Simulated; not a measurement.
Chalcopyrite ZnGeP₂

Level of theory: PBEsol (PAW).

Numerical settings: plane-wave cutoff 520 eV, 10×10×10 k mesh, scalar-relativistic PAW data made under PBE.

Cell: measured lattice: a = 5.460 Å, b = 5.460 Å, c = 10.710 Å, α = 90.00°, β = 90.00°, γ = 90.00°.

For chalcopyrite ZnGeP₂, the elastic constant C11 is 126 GPa and the elastic constant C12 comes out as 53.2 GPa. The elastic constant C13 is 55.9 GPa and the elastic constant C33 is 124 GPa. The elastic constant C44 comes out as 65.2 GPa, the elastic constant C66 is 63.9 GPa and the voigt–Reuss–Hill bulk modulus is 78.4 GPa. The polycrystal shear modulus (Hill average) comes out as 50.6 GPa and the Young modulus is 125 GPa. The Poisson ratio is 0.234.

Note: the cell isn't this level's own, so it is under some stress, which shifts stiffness and frequencies.

Elastic constants are with the ions relaxed.

Static lattice: no zero-point or thermal effects.

Computing time: about 4 core-hours (a rough figure).
